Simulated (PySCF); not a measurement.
Spectrum to structure. Method used: TDDFT B3LYP/def2-SVPD, vertical, gas phase, core orbitals frozen in the response (PySCF 2.14.0, density-fitted response routines). Geometries: GFN2-xTB, one conformer each.

```
state  λ (nm)       f
   S1   259.6   0.010
   S2   238.4  0.0070
   S3   223.9   0.042
   S4   210.1  0.0075
   S5   198.8  0.0040
   S6   192.6   0.050
   S7   191.0  0.0094
   S8   185.8  0.0060
```

Question: Which candidate is it? All have the formula C4H7OP.
A. `O=[PH]1CC=CC1`
B. `CC1PC=1OC`
C. `CO[C@H](C)C#P`

Answer: B. Its S1 lies at 4.78 eV; the nearest of the others has S1 at 4.26 eV. S1 is HOMO→LUMO (94%). Löwdin shares by element: HOMO carbon 39% or more, phosphorus 30%, hydrogen 12% or more (atoms not listed hold the other 19%); LUMO phosphorus 40%, carbon 29% or more, hydrogen 9% or more (atoms not listed hold the other 22%). At the same level the other candidates give, for their lowest levels:
- `O=[PH]1CC=CC1`: 202 nm (f 0.013); 197 nm (f 0.005); 183 nm (f 0.012); 179 nm (f 0.023); 179 nm (f 0.070); T1 4.42 eV; HOMO -7.53, LUMO -0.45 eV
- `CO[C@H](C)C#P`: 291 nm (f 0.000); 267 nm (f 0.001); 261 nm (f 0.001); 243 nm (f 0.005); 230 nm (f 0.001); T1 3.36 eV; HOMO -7.35, LUMO -1.55 eV

Shape of the structure used: `[CH3:1][O:2][C:3]1=[C:4]([CH3:5])[PH:6]1`: C1–O2–C3–C4 -172°.
Triplets come from the Tamm–Dancoff approximation.

Cost: 3 timed runs behind this (TDDFT B3LYP/def2-SVPD; inputs of 13 atoms) took 20 to 59 s of wall time each, on one thread of Arm Neoverse V1 (where recorded). Some hosts were shared with other jobs.
